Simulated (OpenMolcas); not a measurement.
# One shape, several levels: doublet AlCl−

Aim: a comparison of 3 runs (ROMP2/3-21G, ROMP2/6-31G, ROMP2/6-311++G**) of doublet AlCl−. 

Program for the calculation: OpenMolcas 26.06.

### 1 Starting point

AlCl− has 2 atoms, charge -1, and is taken as a doublet. As SMILES of the parent species, `[Al][Cl]`. The bond length is the one measured for the parent species. That shape belongs to the parent species and isn't relaxed for this state.

Bond lengths: Al1–Cl2 2.130 Å.

### 2 The energy at ROMP2/3-21G (run 1)

File job.input:

```
* AlCl ROMP2
>>> EXPORT MOLCAS_PRINT=2

&GATEWAY
  BASLIB=$CurrDir
  COORD
  2
  angstrom
  Al       0.000000       0.000000       0.000000
  Cl       0.000000       0.000000       2.130113
  BASIS=3-21G
  GROUP=NoSym

&SEWARD

&SCF
  UHF
  CHARGE=-1
  SPIN=2
  PRORBITALS=1 1

&RASSCF
  FILEORB=$Project.UnaOrb
  SPIN=2
  NACTEL=1 0 0
  INACTIVE=15
  RAS2=1
  OUTORBITALS=Canonical
  ORBLISTING=Nothing

&CASPT2
  IPEA=0.0
  FROZEN=10
```

The basis set 3-21G is read from a file made from the Basis Set Exchange's data (not shown).

Run with:

```sh
$ export MOLCAS_MEM=1860
$ pymolcas job.input > job.log
```

The program printed:

```text
--- Start Module: gateway ---
[...]
--- Stop Module: gateway /rc=_RC_ALL_IS_WELL_ ---
[...]
      Basis functions           26
[...]
       Convergence after  21 Iterations
[...]
::    Total SCF energy                               -697.9368000364
[...]
      Total spin, S                                     0.5043577807
[...]
--- Start Module: rasscf ---
[...]
      Number of active orbitals                  1
[...]
      Spin quantum number                      0.5
[...]
      Active orbitals                            1
[...]
      Number of CSFs                             1
[...]
      Number of root(s) required                 1
[...]
      Convergence after  7 iterations
[...]
      printout of CI-coefficients larger than  0.05 for root  1
      energy=    -697.935939
      conf/sym  1     Coeff  Weight
             1  u   1.00000 1.00000
      Natural orbitals and occupation numbers for root  1
      sym 1:   1.000000
      ************************************************************************************************************************
      *                                                    Final results                                                     *
[...]
::    RASSCF root number  1 Total energy:   -697.93593936
[...]
      Total electronic charge=   31.000000
      Total            charge=   -1.000000
[...]
      Dipole Moment (debye):
      Origin of the operator (angstrom)=    0.0000    0.0000    1.2024
                   X=  1.5861E-13               Y=  1.3026E-14               Z=  2.7910E+00           Total=  2.7910E+00
      Center of Charge (angstrom)
[...]
--- Stop Module: rasscf /rc=_RC_ALL_IS_WELL_ ---
--- Start Module: caspt2 ---
[...]
 ###    WARNING: User changed nr of frozen orbitals.                         ###
 ###############################################################################
[...]
      E2 (Variational):          -0.0664976349
      Total energy:            -698.0024369964
[...]
      Reference weight:           0.96326
[...]
::    CASPT2 Root  1     Total energy:   -698.00243700
[...]
--- Stop Module: caspt2 /rc=_RC_ALL_IS_WELL_ ---
[...]
```

Run time: 2.4 s. Hardware: 1 thread of Arm Neoverse V2, shared host; peak memory 0.37 GiB.

### 3 The energy at ROMP2/6-31G (run 2)

File job.input:

```
* AlCl ROMP2

&gateway
  baslib = $CurrDir
  coord
  2
  angstrom
  Al       0.000000       0.000000       0.000000
  Cl       0.000000       0.000000       2.130113
  basis = 6-31G
  group = NoSym

&seward

&scf
  uhf
  charge = -1
  spin = 2
  prorbitals = 1 1

&rasscf
  fileorb = $Project.UnaOrb
  spin = 2
  nactel = 1 0 0
  inactive = 15
  ras2 = 1
  outorbitals = Canonical
  orblisting = Nothing

&caspt2
  ipea = 0.0
  frozen = 10
```

The basis set 6-31G is read from a file made from the Basis Set Exchange's data (not shown).

Run with:

```sh
$ export MOLCAS_MEM=1860
$ pymolcas job.input > job.log
```

The program printed:

```text
--- Start Module: gateway ---
[...]
--- Stop Module: gateway /rc=_RC_ALL_IS_WELL_ ---
[...]
      Basis functions           26
[...]
       Convergence after  21 Iterations
[...]
::    Total SCF energy                               -701.4020555282
[...]
      Total spin, S                                     0.5040926493
[...]
--- Start Module: rasscf ---
[...]
      Number of active orbitals                  1
[...]
      Spin quantum number                      0.5
[...]
      Active orbitals                            1
[...]
      Number of CSFs                             1
[...]
      Number of root(s) required                 1
[...]
      Convergence after  7 iterations
[...]
      printout of CI-coefficients larger than  0.05 for root  1
      energy=    -701.401254
      conf/sym  1     Coeff  Weight
             1  u   1.00000 1.00000
      Natural orbitals and occupation numbers for root  1
      sym 1:   1.000000
      ************************************************************************************************************************
      *                                                    Final results                                                     *
[...]
::    RASSCF root number  1 Total energy:   -701.40125448
[...]
      Total electronic charge=   31.000000
      Total            charge=   -1.000000
[...]
      Dipole Moment (debye):
      Origin of the operator (angstrom)=    0.0000    0.0000    1.2024
                   X= -3.6367E-13               Y= -2.1102E-13               Z=  2.8058E+00           Total=  2.8058E+00
      Center of Charge (angstrom)
[...]
--- Stop Module: rasscf /rc=_RC_ALL_IS_WELL_ ---
--- Start Module: caspt2 ---
[...]
 ###    WARNING: User changed nr of frozen orbitals.                         ###
 ###############################################################################
[...]
      E2 (Variational):          -0.0637561109
      Total energy:            -701.4650105883
[...]
      Reference weight:           0.96156
[...]
::    CASPT2 Root  1     Total energy:   -701.46501059
[...]
--- Stop Module: caspt2 /rc=_RC_ALL_IS_WELL_ ---
[...]
```

It took 2.4 s on 1 thread of Arm Neoverse V2, shared host; peak memory 0.37 GiB.

### 4 A single-point energy at ROMP2/6-311++G(d,p) (run 3)

File job.inp:

```
>>> EXPORT MOLCAS_PRINT=2

&GATEWAY
 BasLib=$CurrDir
 Coord
 2
 angstrom
 Al       0.000000       0.000000       0.000000
 Cl       0.000000       0.000000       2.130113
 Basis=6-311ppGss
 Group=NoSym

&SEWARD

&SCF
 UHF
 Charge=-1
 Spin=2
 PrOrbitals=1 1

&RASSCF
 FileOrb=$Project.UnaOrb
 Spin=2
 Nactel=1 0 0
 Inactive=15
 Ras2=1
 OutOrbitals=Canonical
 OrbListing=Nothing

&CASPT2
 IPEA=0.0
 Frozen=10
```

The basis set 6-311++G** is read from a file made from the Basis Set Exchange's data (not shown).

Run with:

```sh
$ export MOLCAS_MEM=1860
$ pymolcas job.inp > job.log
```

The program printed:

```text
--- Start Module: gateway ---
[...]
--- Stop Module: gateway /rc=_RC_ALL_IS_WELL_ ---
[...]
      Basis functions           60
[...]
       Convergence after  23 Iterations
[...]
::    Total SCF energy                               -701.4798083358
[...]
      Total spin, S                                     0.5070714139
[...]
--- Start Module: rasscf ---
[...]
      Number of active orbitals                  1
[...]
      Spin quantum number                      0.5
[...]
      Active orbitals                            1
[...]
      Number of CSFs                             1
[...]
      Number of root(s) required                 1
[...]
      Convergence after 13 iterations
[...]
      printout of CI-coefficients larger than  0.05 for root  1
      energy=    -701.478066
      conf/sym  1     Coeff  Weight
             1  u   1.00000 1.00000
      Natural orbitals and occupation numbers for root  1
      sym 1:   1.000000
      ************************************************************************************************************************
      *                                                    Final results                                                     *
[...]
::    RASSCF root number  1 Total energy:   -701.47806638
[...]
      Total electronic charge=   31.000000
      Total            charge=   -1.000000
[...]
      Dipole Moment (debye):
      Origin of the operator (angstrom)=    0.0000    0.0000    1.2024
                   X= -5.0539E-06               Y= -2.8467E-06               Z=  4.4337E+00           Total=  4.4337E+00
      Center of Charge (angstrom)
[...]
--- Stop Module: rasscf /rc=_RC_ALL_IS_WELL_ ---
[...]
--- Start Module: caspt2 ---
[...]
 ###    WARNING: User changed nr of frozen orbitals.                         ###
 ###############################################################################
[...]
      E2 (Variational):          -0.1854982411
      Total energy:            -701.6635646252
[...]
      Reference weight:           0.92010
[...]
::    CASPT2 Root  1     Total energy:   -701.66356463
[...]
--- Stop Module: caspt2 /rc=_RC_ALL_IS_WELL_ ---
[...]
```

It took 4.2 s on 1 thread of Arm Neoverse V2, shared host; peak memory 0.39 GiB.

### 5 All runs side by side

| run | level | energy (Eh) | wall time |
| --- | --- | --- | --- |
| 1 | ROMP2/3-21G | -698.002437 | 2.4 s |
| 2 | ROMP2/6-31G | -701.465011 | 2.4 s |
| 3 | ROMP2/6-311++G** | -701.663565 | 4.2 s |

### 6 Results

| quantity | value |
| --- | --- |
| run 3: total energy | -701.66356 Eh |

Over the runs the total energy spans 99.624 eV. All runs together took 9 s, the longest 4.2 s.
